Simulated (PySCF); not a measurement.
Gas-phase reaction: 4 AlH + C₄H₈ (1-butene) ⇌ 4 AlCH₃

Energies from PySCF (xtb for GFN2), thermal terms from the rigid-rotor harmonic-oscillator model, ideal gas at 1 bar. S°(298 K) at PBE0/def2-TZVP differs from the NASA 1993 table for C₄H₈ (1-butene) (-15 J/mol/K); whether the harmonic model or the table's entry is off was not settled. † marks an energy on the PBE0/def2-TZVP geometry and frequencies; other levels use their own. MP2 and CCSD(T) freeze the core. 6-31G* has spherical d functions here. All species are closed-shell singlets. B3LYP is the form with VWN-RPA correlation. AlCH₃: computed as isolated molecules; such fragments, hydroxides, amides, oligomers or adducts are transient or little studied in the gas. MP2 isn't extrapolated to the basis-set limit; its ΔH°(298 K) is -265.6 kJ in def2-SVP and -294.0 kJ in def2-TZVPP. CCSD(T) isn't extrapolated to the basis-set limit. The harmonic model lacks anharmonicity and excited electronic states, which grow with temperature; levels with a mode under 35 cm⁻¹ are left out. Internal rotation in C₄H₈ (1-butene) is treated as a harmonic vibration of one conformer, which makes the entropy rough.

```csv
level,"ΔE electronic, kJ","ΔH°(298 K), kJ","ΔS°(298 K), J/K","ΔG°(600 K), kJ"
B3LYP/def2-TZVP†,-290,-267,-83,-218
BLYP/def2-TZVP†,-285,-263,-83,-213
CCSD(T)/def2-SVP†,-262,-240,-83,-190
GFN2-xTB,-37,-19,-76,26
HF/6-31G*,-231,-207,-90,-153
M06-2X/def2-TZVP†,-325,-303,-83,-253
MP2/def2-SVP†,-288,-266,-83,-216
PBE/def2-TZVP†,-317,-295,-83,-245
r2SCAN/def2-TZVP†,-329,-307,-83,-257
```
ΔH° is lowest at r2SCAN/def2-TZVP† and highest at GFN2-xTB. No reference value is set beside these.
